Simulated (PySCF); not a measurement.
# C2H− (SMILES [C-]#C): levels of theory compared

Wanted: a comparison of 6 runs (B2PLYP/STO-3G, UMP2/STO-3G, CCSDT/STO-3G, NEVPT2(10,9)/STO-3G, CISD/STO-3G, UCCSD(T)/STO-3G) of C2H−. The job is set up through a Python script.

The results are computed with PySCF 2.14.0.

12 further runs of the same task are left out: 1 that didn't finish, 11 set aside as unsound or not needed.

**1. The structure to begin with**

The species is C2H− (3 atoms), meant as a singlet with charge -1. SMILES: `[C-]#C`. The C2–H3 distance was set to 1.606 Å, away from the relaxed value. At this shape a bond of the SMILES string is far longer than usual.

Bond lengths: C1–C2 1.239 Å. A long bond or contact: C2–H3 1.606 Å.

**2. The energy at B2PLYP/STO-3G (run 1)**

Contents of start.xyz:

```xyz
3
C2H
C      0.914747     1.302196     0.647498
C      0.255247     0.363396     0.180998
H     -0.599900    -0.854000    -0.424700
```

Contents of calc.py:

```python
from pyscf import gto, dft, mp

mol = gto.M(
    atom='start.xyz',
    verbose=3,
    spin=0,
    basis='sto-3g',
    charge=-1,
    max_memory=1860,
)

ks = dft.RKS(mol)
ks.xc = '0.53*HF + 0.47*B88, 0.73*LYP'
ks.grids.level = 5
ks.conv_tol = 1e-10
ks.kernel()
if not ks.converged:
    ks = ks.newton().run(ks.mo_coeff, ks.mo_occ)

pt = mp.MP2(ks, frozen=2).run()
etot = ks.e_tot + 0.27 * pt.e_corr
print('PT2 part  %.8f' % (0.27 * pt.e_corr))
print(f'total energy: {etot:.8f} hartree')
```

Command:

```sh
$ OMP_NUM_THREADS=1 python calc.py
```

Output:

```text
converged SCF energy = -75.302954594471
E(RMP2) = -75.5341507709663  E_corr = -0.231196176495242
E(SCS-RMP2) = -75.5365447454403  E_corr = -0.233590150969285
PT2 part  -0.06242297
total energy: -75.36537756 hartree
```

Wall time 2.4 s (1 thread of AMD EPYC 7R43 (Zen 3), shared host); peak memory 0.15 GiB.

**3. A single-point energy at UMP2/STO-3G (run 2)**

Contents of job.py:

```python
from pyscf import gto, mp

mol = gto.Mole()
mol.atom = '''
C    0.914747   1.302196   0.647498
C    0.255247   0.363396   0.180998
H   -0.599900  -0.854000  -0.424700
'''
mol.basis = 'sto-3g'
mol.verbose = 3
mol.spin = 0
mol.charge = -1
mol.max_memory = 1860
mol.build()

mf = mol.UHF()
mf.conv_tol = 1e-10
mf.kernel()
if not mf.converged:
    mf = mf.newton().run(mf.mo_coeff, mf.mo_occ)
for _ in range(3):
    mo, _, stable, _ = mf.stability(return_status=True)
    if stable:
        break
    mf.kernel(mf.make_rdm1(mo, mf.mo_occ))

pt = mp.MP2(mf, frozen=2).run()
e_tot = pt.e_tot
print('E = %.10f Eh' % e_tot)
```

Command:

```sh
$ OMP_NUM_THREADS=1 python job.py
```

Output:

```text
converged SCF energy = -74.9431367142653  <S^2> = 1.2166268e-10  2S+1 = 1
<class 'pyscf.scf.uhf.UHF'> wavefunction is stable in the internal stability analysis
E(UMP2) = -75.1096967441383  E_corr = -0.16656002987305
E(SCS-UMP2) = -75.1118533835297  E_corr = -0.168716669264397
E = -75.1096967441 Eh
```

It took 1.1 s on 1 thread of AMD EPYC 7R43 (Zen 3), shared host; peak memory 0.11 GiB.

Runs 3 to 5 aren't shown in full; the table further down has their settings and results.

**4. The energy at UCCSD(T)/STO-3G (run 6)**

Contents of job.py:

```python
from pyscf import gto, scf, cc

mol = gto.Mole()
mol.atom = [
    ('C', (0.914747, 1.302196, 0.647498)),
    ('C', (0.255247, 0.363396, 0.180998)),
    ('H', (-0.599900, -0.854000, -0.424700)),
]
mol.max_memory = 1860
mol.charge = -1
mol.spin = 0
mol.verbose = 3
mol.basis = 'sto-3g'
mol.build()

myscf = scf.UHF(mol)
myscf.conv_tol = 1e-10
myscf.kernel()
if not myscf.converged:
    myscf = myscf.newton().run(myscf.mo_coeff, myscf.mo_occ)
for _ in range(3):
    mo, _, stable, _ = myscf.stability(return_status=True)
    if stable:
        break
    myscf.kernel(myscf.make_rdm1(mo, myscf.mo_occ))

mycc = cc.CCSD(myscf, frozen=2)
mycc.kernel()
e_t = mycc.ccsd_t()
etot = mycc.e_tot + e_t
print('Final energy', etot)
```

Command:

```sh
$ OMP_NUM_THREADS=1 python job.py
```

Output:

```text
converged SCF energy = -74.9431367142653  <S^2> = 1.2166268e-10  2S+1 = 1
<class 'pyscf.scf.uhf.UHF'> wavefunction is stable in the internal stability analysis
E(UCCSD) = -75.13043327120586  E_corr = -0.1872965569405594
UCCSD(T) correction = -0.00462177041441702
Final energy -75.13505504162028
```

Run time: 1.3 s. Hardware: 1 thread of AMD EPYC 7R43 (Zen 3), shared host; peak memory 0.12 GiB.

**5. Overview of the runs**

```tsv
run	level	integration grid	follow instability	energy (Eh)	HOMO energy (eV)	LUMO energy (eV)	HOMO–LUMO gap (eV)	wall time
1	B2PLYP/STO-3G	5	–	-75.365378	3.27	13.21	9.94	2.4 s
2	UMP2/STO-3G	–	yes	-75.109697	1.25	16.43	15.18	1.1 s
3	CCSDT/STO-3G	–	–	-75.135443	1.25	16.43	15.18	1.5 s
4	NEVPT2(10,9)/STO-3G	–	–	-75.137715	1.25	16.43	15.18	7.2 s
5	CISD/STO-3G	–	–	-75.113595	1.25	16.43	15.18	1 s
6	UCCSD(T)/STO-3G	–	yes	-75.135055	1.25	16.43	15.18	1.3 s
```

**6. Outcome**

```
                                                    quantity         value
                                         run 6: total energy  -75.13506 Eh
                  run 6: HOMO energy (Hartree–Fock orbitals)       1.25 eV
                  run 6: LUMO energy (Hartree–Fock orbitals)      16.43 eV
run 6: HOMO–LUMO gap (to an unbound level, set by the basis)      15.18 eV
          run 6: correlation energy (2 core orbitals frozen)    -191.9 mEh
                                       run 6: (T) correction     -4.62 mEh
                                        run 6: T1 diagnostic         0.026
```

In runs 1, 2, 3, 4, 5, 6 the HOMO lies above zero, so the outermost electron may be held by the basis alone. In runs 1, 2, 3, 4, 5, 6 the basis is minimal, so the values are rough. All runs together took 14 s, the longest 7.2 s.
